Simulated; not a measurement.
C3H6OS can be A, `C=C(S)OC`, or B, `C1CSCO1`.

Calculated with an electronic-structure code (gas phase, PBE0-D4/def2-TZVP geometries, no zero-point term in ΔE). CCSD(T)/CBS is the MP2 limit (def2-TZVPP, def2-QZVPP) plus CCSD(T) − MP2 in def2-TZVPP, frozen cores. DFT in def2-TZVPP. B3LYP here is the variant with VWN-RPA as its local correlation; programs differ in this. Each species was taken in one conformer, which may not be the lowest.

Q: Which is lower in electronic energy at CCSD(T)/CBS, and by how much? (An estimate is asked.)

A: Computed: B, by 60.4 kJ/mol.

Q: Give E(B) − E(A) in kJ/mol with CCSD(T)/def2-TZVPP, B3LYP, r2SCAN-D4, ωB97M-V, PBE0-D4, PBE-D4, MP2/def2-TZVPP. (Estimate.)

A: the program gave: CCSD(T)/def2-TZVPP -58.6, B3LYP -42.1, r2SCAN-D4 -53.8, ωB97M-V -59.1, PBE0-D4 -66.5, PBE-D4 -55.0, MP2/def2-TZVPP -63.5. None reverses the order clearly.

Largest T1 diagnostic: 0.012.

From PBE to PBE0 (25 % exact exchange), in def2-TZVPP and without D4, E(B) − E(A) moves by −12.0 kJ/mol. In def2-TZVPP, CCSD(T) changes the Hartree–Fock value by −7.3 kJ/mol (the triples alone add +1.3 kJ/mol) and MP2 changes it by −12.2 kJ/mol.

Wall times of runs on species here (11 atoms): PBE-D4/def2-TZVPP single point (2 runs), 2 to 4 s each; PBE0-D4/def2-TZVP vibrational analysis, 2.7 min. They ran on 4 threads of Arm Neoverse V1 or Arm Neoverse V2. The hosts were shared, and the program was a development build.
